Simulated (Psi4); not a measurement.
**HF/cc-pVTZ (Cholesky decomposition, cholesky tolerance 0.001, sweep point 6) run of CH4MgO (SMILES C[O][MgH])**

Aim: the vertical electron affinity of CH4MgO at HF/cc-pVTZ (Cholesky decomposition, cholesky tolerance 0.001, sweep point 6), from 2 runs. 

The results are computed with Psi4 1.11.

4 further runs of the same task are left out: 2 that didn't finish, 2 set aside as unsound or not needed.

**1. The system as given**

CH4MgO: 7 atoms, total charge 0, spin state singlet. As SMILES, `C[O][MgH]`. The shape is that of a PBE0-D4/def2-TZVP optimisation.

Bond lengths: C1–O2 1.376 Å, O2–Mg3 1.763 Å, C1–H4 1.100 Å, C1–H5 1.100 Å, C1–H6 1.100 Å, Mg3–H7 1.690 Å. Angles: C1–O2–Mg3 180.0°, O2–C1–H4 111.8°, O2–C1–H5 111.8°, O2–C1–H6 111.8°, O2–Mg3–H7 180.0°, H4–C1–H5 107.0°, H4–C1–H6 107.0°, H5–C1–H6 107.0°.

**2. A single-point energy at HF/cc-pVTZ (Cholesky decomposition, cholesky tolerance 0.001, sweep point 6)**

Contents of calc.dat:

```
memory 1600 mb

molecule mol {
  C     -0.635000     0.951300    -0.089400
  O      0.128300    -0.189100     0.009300
  Mg     1.107300    -1.649800     0.135000
  H     -0.913300     1.167900    -1.131200
  H     -0.101600     1.834300     0.291900
  H     -1.570400     0.867800     0.483200
  H      2.046100    -3.050400     0.255500
  units angstrom
  symmetry c1
}

set globals {
  puream             true
  scf_type           cd
  cholesky_tolerance 0.001
}

result = energy('scf/cc-pVTZ')
```

The run is started by

```bash
$ psi4 -i calc.dat -o calc.out -n 1
```

calc.out:

```text
[...]
  Running in c1 symmetry.
[...]
  Nuclear repulsion =   86.250554313949721
[...]
  Multiplicity = 1
[...]
  Nalpha       = 15
  Nbeta        = 15
[...]
    Number of basis functions: 150
[...]
   @RHF iter   1:  -314.58861808546078   -9.33548e-01   3.75358e-03 DIIS/ADIIS
[...]
   @RHF iter   7:  -314.72688693605784   -2.04700e-07   4.02252e-07 DIIS
[...]
    Orbital Energies [Eh]
    ---------------------
    Doubly Occupied:
       1A    -49.014487     2A    -20.486476     3A    -11.246258
       4A     -3.759454     5A     -2.280202     6A     -2.280164
       7A     -2.278248     8A     -1.274943     9A     -0.876642
      10A     -0.588335    11A     -0.584786    12A     -0.584760
      13A     -0.400267    14A     -0.400236    15A     -0.399003
[...]
  @RHF Final Energy:  -314.72688693605784
   => Energetics <=
    Nuclear Repulsion Energy =             86.2505543139497206
    One-Electron Energy =                -609.0463479039032109
    Two-Electron Energy =                 208.0689066538956524
    Total Energy =                       -314.7268869360578947
[...]
 Multipole Moments:
 ------------------------------------------------------------------------------------
     Multipole            Electronic (a.u.)      Nuclear  (a.u.)        Total (a.u.)
 ------------------------------------------------------------------------------------
 L = 1.  Multiply by 2.5417464519 to convert [e a0] to [Debye]
 Dipole X            :          1.8110966           -1.8650541           -0.0539575
 Dipole Y            :         -2.7052505            2.7865159            0.0812654
 Dipole Z            :          0.2341803           -0.2412318           -0.0070515
 Magnitude           :                                                    0.0978018
[...]
```

Run time: 14 s. Hardware: 1 thread of Intel Xeon at 2.60GHz (Ice Lake), shared host; peak memory 0.74 GiB.

**3. The doublet anion, same level**

Contents of input.dat:

```
memory 1600 MB

molecule {
  -1 2
  C     -0.635000     0.951300    -0.089400
  O      0.128300    -0.189100     0.009300
  Mg     1.107300    -1.649800     0.135000
  H     -0.913300     1.167900    -1.131200
  H     -0.101600     1.834300     0.291900
  H     -1.570400     0.867800     0.483200
  H      2.046100    -3.050400     0.255500
  symmetry c1
}

set {
  basis cc-pVTZ
  reference uhf
  puream true
  scf_type cd
  cholesky_tolerance 0.001
  maxiter 150
}

energy('hf')
```

The run is started by

```bash
$ psi4 input.dat output.dat -n 1
```

output.dat:

```text
[...]
  Running in c1 symmetry.
[...]
  Nuclear repulsion =   86.250554313949721
[...]
  Multiplicity = 2
[...]
  Nalpha       = 16
  Nbeta        = 15
[...]
    Number of basis functions: 150
[...]
   @UHF iter   1:  -314.46768314513281   -8.12613e-01   4.22296e-03 ADIIS/DIIS
[...]
   @UHF iter  10:  -314.67894070559515   -5.43525e-07   7.08936e-07 DIIS
[...]
   @S^2 Observed:                7.562882438E-01
[...]
    Orbital Energies [Eh]
    ---------------------
    Alpha Occupied:
       1A    -48.818135     2A    -20.311205     3A    -11.101067
       4A     -3.562281     5A     -2.082023     6A     -2.081988
       7A     -2.081600     8A     -1.105015     9A     -0.727909
      10A     -0.431243    11A     -0.431234    12A     -0.424460
      13A     -0.237143    14A     -0.230812    15A     -0.230765
      16A      0.042183
    Alpha Virtual:
      17A      0.171998    18A      0.172248    19A      0.224334
      20A      0.290463    21A      0.355236    22A      0.355488
      23A      0.365745    24A      0.365896    25A      0.379407
[...]
  @UHF Final Energy:  -314.67894070559515
   => Energetics <=
    Nuclear Repulsion Energy =             86.2505543139497206
    One-Electron Energy =                -614.2248208020128004
    Two-Electron Energy =                 213.2953257824679554
    Total Energy =                       -314.6789407055951528
  UHF NO Occupations:
  HONO-2 :   14  A 1.9994402
  HONO-1 :   15  A 1.9980079
[...]
 Multipole Moments:
 ------------------------------------------------------------------------------------
     Multipole            Electronic (a.u.)      Nuclear  (a.u.)        Total (a.u.)
 ------------------------------------------------------------------------------------
 L = 1.  Multiply by 2.5417464519 to convert [e a0] to [Debye]
 Dipole X            :          0.8285765           -1.8650541           -1.0364776
 Dipole Y            :         -1.2764500            2.7865159            1.5100660
 Dipole Z            :          0.1162585           -0.2412318           -0.1249733
 Magnitude           :                                                    1.8358114
[...]
```

Wall time 14 s (1 thread of Intel Xeon at 2.60GHz (Ice Lake), shared host); peak memory 0.74 GiB.

**4. Summary of results**

At HF/cc-pVTZ (Cholesky decomposition, cholesky tolerance 0.001, sweep point 6):

| quantity | value |
| --- | --- |
| singlet CH4MgO: total energy | -314.72689 Eh |
| singlet CH4MgO: dipole moment | 0.25 D |
| singlet CH4MgO: HOMO energy | -10.86 eV |
| singlet CH4MgO: LUMO energy | 1.42 eV |
| singlet CH4MgO: HOMO–LUMO gap | 12.28 eV |
| doublet anion: total energy | -314.67894 Eh |
| doublet anion: HOMO energy (highest over α and β) | 1.15 eV |
| doublet anion: LUMO energy (lowest over α and β) | 4.68 eV |
| doublet anion: ⟨S²⟩ | 0.756 |
| vertical electron affinity (to the doublet anion) | -1.305 eV |

What this shows: The anion lies 1.30 eV (30 kcal/mol) above the neutral: the electron isn't bound at this level, and such a value depends on the basis. Without diffuse functions anions come out too high. Hartree–Fock misses the correlation that binds many anions. The HOMO (doublet anion) lies at positive energy, 1.15 eV: the electron is unbound at this level or held by a compact basis; values depend on the basis.
